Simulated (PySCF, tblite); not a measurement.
C3HFO2.
Atom-mapped SMILES: `[O:1]=[c:2]1[c:3]([OH:4])[c:5]1[F:6]` (hydrogens: H7 on O4)

Computed with GFN2-xTB (tblite), gas phase: Langevin dynamics at 400 K from the optimised GFN2-xTB geometry, time step 0.5 fs, friction 0.01 fs⁻¹, 2000 steps. Over the second half of the run the saved frames average 373 K.

Frame at 250 fs, instantaneous temperature 212 K:
```
atom  x, y, z in Å
O1     -2.671   -0.387    0.830
C2     -1.506   -0.257    0.637
C3     -0.324   -0.591   -0.022
O4      0.415   -1.063   -1.069
C5     -0.254    0.406    0.851
F6      0.421    1.404    1.358
H7     -0.252   -1.488   -1.641
```

Frame at 425 fs, instantaneous temperature 363 K:
```
atom  x, y, z in Å
O1     -3.139   -0.367    0.284
C2     -1.918   -0.392    0.279
C3     -0.658   -1.001   -0.018
O4      0.062   -2.026   -0.463
C5     -0.687    0.138    0.737
F6     -0.041    1.027    1.391
H7     -0.468   -2.767   -0.792
```

Frame at 625 fs, instantaneous temperature 537 K:
```
atom  x, y, z in Å
O1     -3.440    0.069   -0.259
C2     -2.253    0.122   -0.128
C3     -1.012   -0.575   -0.443
O4     -0.245   -1.601   -0.841
C5     -1.003    0.456    0.423
F6     -0.311    1.080    1.447
H7     -0.790   -2.253   -1.335
```

Frame at 800 fs, instantaneous temperature 371 K:
```
atom  x, y, z in Å
O1     -3.640   -0.206    0.714
C2     -2.480   -0.163    0.603
C3     -1.339   -0.642   -0.173
O4     -0.529   -1.440   -0.905
C5     -1.186    0.418    0.723
F6     -0.355    1.151    1.462
H7     -0.978   -2.030   -1.530
```

Frame at 1000 fs, instantaneous temperature 490 K:
```
atom  x, y, z in Å
O1     -3.651   -0.542    1.298
C2     -2.471   -0.373    1.069
C3     -1.284   -0.690    0.256
O4     -0.390   -1.406   -0.485
C5     -1.324    0.409    1.081
F6     -0.644    1.421    1.491
H7     -0.916   -1.956   -1.100
```

Problem. What do single points at PBE0/pcSseg-1 (PySCF, gas phase) give on these frames?

Solution. 
```tsv
t (fs)	GFN2-xTB E above start (eV)	DFT E above lowest frame (eV)	HOMO (eV)	LUMO (eV)	dipole (D)
250	0.28	0.13	-7.70	-0.36	2.84
425	0.14	0.00	-7.44	-0.25	3.50
625	0.20	0.10	-7.84	-0.48	3.24
800	0.24	0.22	-7.82	-0.54	3.28
1000	0.26	0.12	-7.68	-0.57	3.30
```

The two levels order the frames alike by energy but for pairs within 0.08 eV at one level; measured from each level's lowest frame they differ by 0.12 eV at most. The HOMO–LUMO gap runs from 7.11 to 7.36 eV. These are instantaneous structures, not minima.

Problem. And the isotropic GIAO shieldings (ppm) from the same runs?

Solution. 
```csv
atom,250 fs,425 fs,625 fs,800 fs,1000 fs,mean,range
O1,69.7,62.1,53.5,68.5,58.6,62.5,16.2
C2,50.5,45.4,46.6,52.8,48.0,48.7,7.4
C3,54.6,50.2,33.4,35.1,36.5,42.0,21.2
O4,203.6,204.8,191.5,187.1,191.4,195.7,17.7
C5,41.0,50.6,56.0,48.9,48.1,48.9,15.0
F6,275.8,280.4,235.0,255.9,276.3,264.7,45.4
H7,26.3,25.6,25.2,25.4,25.8,25.7,1.1
```

What follows is the cost of the whole dynamics run. Time: 9.1 s of wall time; peak memory 0.18 GiB. Hardware: one thread of an Intel Xeon Platinum 8259CL at 2.50 GHz, no GPU (shared host).
